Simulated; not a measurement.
Job for the program: R-B3LYP/def2-TZVPPD on C2H2 (SMILES C#C) with ghost functions, monomers drawn apart or pushed together. Files ending in .json are basis or fitting sets from the Basis Set Exchange.

Input:
```yaml
crystal:
  periodic: [false, false, false]
  atoms:
    - {symbol: C, position_ang: [0.41051972, 0.07596698, 0.03502410]}
    - {symbol: C, position_ang: [0.55043701, -0.81996688, -0.74703761]}
    - {symbol: H, position_ang: [0.28303593, 0.85982101, 0.74464672]}
    - {symbol: H, position_ang: [0.67620536, -1.60768192, -1.44911977]}
basis:
  gaussian:
    orbitals: def2-TZVPPD.json
    ghost_atoms:
      - {symbol: C, position_ang: [-0.38365463, -0.65141287, 3.87325578]}
      - {symbol: Cl, position_ang: [-0.33455240, 1.14576336, 3.84330404]}
      - {symbol: H, position_ang: [0.37674443, -0.99684560, 4.56660955]}
      - {symbol: H, position_ang: [-1.37234896, -0.95492033, 4.20293933]}
      - {symbol: H, position_ang: [-0.18350150, -1.01207935, 2.86882100]}
hamiltonian:
  xc: {name: B3LYP}
scf: {lower_state_search: off}
```

The log:

```
WARN dft: RAYON_NUM_THREADS=1 ignored (pool sized by the plan → 1); use --threads N
Functional definition: B3LYP
these checks for a lower state are left out or cut short: stability, starts, cluster_reference, orbital_swaps, neighbouring_geometries, increment
integrals: 0.14 GiB planned
1101 factors; their error is unknown
mean field: 1.19 GiB planned
mean field evaluation 1: about -2100.4811 eV, gradient 4.4e1 eV
mean field evaluation 2: about -2099.1903 eV, gradient 4.8e1 eV
mean field evaluation 4: about -2105.2330 eV, gradient 4.0e-1 eV
mean field evaluation 8: about -2105.2301 eV, gradient 2.8e-2 eV
mean field -2105.23011605 eV, -77.3657797887 hartree, gradient 8.4e-6 eV, S^2 0.000000; 0 other end points of the search recorded, 0 dependent functions left out
reference -2105.23032100 eV, -77.3657873202 hartree; 7, 7 occupied and 240, 240 virtual orbitals, 1101 factors
Total energy: -2105.23032100 eV, -77.3657873202 hartree
Checks for a lower state left out: stability, starts, cluster_reference, orbital_swaps, neighbouring_geometries, increment
```

Self-consistency was reached.

Cost: roughly 3 core-seconds.
